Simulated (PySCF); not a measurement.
Compound: 1-chloro-2-methylpropene, C₄H₇Cl.
Numbering: `[CH3:1][C:2]([CH3:3])=[CH:4][Cl:5]` (hydrogens: H6, H7, H8 on C1; H9, H10, H11 on C3; H12 on C4)

Structure optimised with GFN2-xTB, isolated species.

**Question.** What internal coordinates does the optimisation give?

**Answer.** 
| bond | length (Å) |
| --- | --- |
| C1–C2 | 1.499 |
| C2–C3 | 1.496 |
| C2=C4 | 1.325 |
| C4–Cl5 | 1.727 |
| C1–H6, C1–H7, C1–H8 | 1.088 |
| C3–H9, C3–H10, C3–H11 | 1.088 |
| C4–H12 | 1.078 |

Bonds in one row agree within 0.01 Å and their mean is given. A selection of angles:
| angle | degrees |
| --- | --- |
| C2–C1–H6 | 111.4 |
| C2–C1–H7 | 110.0 |
| H6–C1–H7 | 108.8 |
| H7–C1–H8 | 107.7 |
| C1–C2–C3 | 115.6 |
| C1–C2–C4 | 120.3 |
| C3–C2–C4 | 124.1 |
| C2–C3–H9 | 111.3 |
| C2–C3–H10 | 109.9 |
| H9–C3–H10 | 108.9 |
| H10–C3–H11 | 107.7 |
| C2–C4–Cl5 | 124.1 |
| C2–C4–H12 | 123.2 |
| Cl5–C4–H12 | 112.7 |

Dihedral angles: C1–C2–C4–Cl5 180° (antiperiplanar).

The C–C distances run from 1.325 Å (C2=C4, drawn double) to 1.499 Å (C1–C2, drawn single), a spread of 0.174 Å. Of the pairs four or more bonds apart, Cl5···H9 is among the closest relative to their van der Waals radii: 2.61 Å, 89 % of the sum of Bondi's values. The 5 heavy atoms lie in one plane (0.000 Å rms).

Point group: Cs (every atom within 0.08 Å of its image). Not checked by GFN2-xTB frequencies.

All values are computed, not measured.

The PBE0/pcSseg-1 NMR shielding run behind this (12 atoms in its input) took 8.3 s of wall time on one thread (processor not recorded).
